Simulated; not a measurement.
Surface energy of relaxed, unreconstructed slabs of fcc Ag (J/m²), each level at its own lattice constant:

| face | atoms in the slab | LDA | PBE | PBEsol | r²SCAN |
|---|---|---|---|---|---|
| (100) | 6 | 1.30 | 0.83 | 1.12 | ? |
| (110) | 12 | 1.38 | 0.89 | 1.19 | 1.07 |
| (111) | 6 | 1.18 | 0.75 | 1.02 | 0.92 |

Task: Estimate the withheld value from the ratio of r²SCAN and PBE on the other faces.

Result: Ratios: (110) 1.202, (111) 1.227; mean 1.214. For the (100) face: 0.83 × 1.214 = 1.01 J/m². The run gives 1.01 J/m².

The lowest value belongs to the (111) face at every level.

The program's density-functional and Hartree–Fock values are scalar-relativistic unless marked +SOC, with PAW data made under PBE.

The program is a quantum-chemistry and plane-wave code.
